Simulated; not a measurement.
System: anti-La2O3-type Mg3Sb2. Method: PBE-D3(BJ) (PAW).

Numerical settings: plane-wave cutoff 520 eV, 12×12×6 k mesh (along the axes of the cell as run), Fermi–Dirac smearing 0.01 eV, scalar-relativistic PAW data made under PBE.

Cell (relaxed at this level):

Space group P-3m1 (No. 164); a = b = 4.520 Å, c = 7.143 Å, α = β = 90.00°, γ = 120.00°

```tsv
atom	site	symmetry	x	y	z
Mg	1a	-3m.	0.0000	0.0000	0.0000
Mg	2d	3m.	0.6667	0.3333	0.3685
Sb	2d	3m.	0.3333	0.6667	0.2232
```

Problem. What does this level give for the bulk modulus B0, band gap, smallest direct gap on the k points sampled and pressure derivative B′ of the bulk modulus?

Solution. 
* **bulk modulus B0**: 47.1 GPa
* **band gap**: 0.14 eV
* **smallest direct gap on the k points sampled**: 1.26 eV
* **pressure derivative B′ of the bulk modulus**: 4.2

Note: the bulk modulus comes from volumes at which shape and atoms were relaxed.

Spin–orbit coupling is not included; it can close the smallest gap of 0.14 eV.

The computed numbers hold no vibrational or temperature effects.

The result took roughly 13 core-minutes.

The program is a quantum-chemistry and plane-wave code.
